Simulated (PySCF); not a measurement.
Gas-phase reaction: SiHCl + 4 C₅H₆ (cyclopentadiene) + SiHCl₃ = 2 CH₃SiHCl₂ + 3 C₆H₆

Computed with PySCF and rigid-rotor harmonic-oscillator thermochemistry at 1 bar. † marks an energy on the PBE0/def2-TZVP geometry and frequencies; other levels use their own. MP2 freezes the core. 6-31G* has spherical d functions here. All species are closed-shell singlets. B3LYP is the form with VWN-RPA correlation. SiHCl: computed as isolated molecules; such fragments, hydroxides, amides, oligomers or adducts are transient or little studied in the gas. MP2 isn't extrapolated to the basis-set limit; its ΔH°(298 K) is -685.4 kJ in def2-SVP and -697.8 kJ in def2-TZVPP. The harmonic model lacks anharmonicity and excited electronic states, which grow with temperature; levels with a mode under 35 cm⁻¹ are left out. Internal rotation in CH₃SiHCl₂ is treated as a harmonic vibration of one conformer, which makes the entropy rough.

```tsv
level	ΔE electronic, kJ	ΔH°(298 K), kJ	ΔS°(298 K), J/K	ΔG°(800 K), kJ
B3LYP/6-31G*	-686	-667	-196	-513
B3LYP/def2-TZVP†	-681	-663	-195	-510
BLYP/def2-TZVP†	-661	-644	-195	-490
HF/6-31G*	-693	-680	-198	-524
HF/def2-TZVP†	-688	-671	-195	-518
MP2/def2-TZVPP†	-715	-698	-195	-544
PBE/def2-SVP	-662	-639	-197	-483
PBE0/def2-SVP†	-682	-664	-195	-511
PBE0/def2-TZVP	-672	-655	-195	-501
LDA/def2-TZVP†	-668	-651	-195	-498
```
ΔH° is lowest at MP2/def2-TZVPP† and highest at PBE/def2-SVP. No reference value is set beside these.
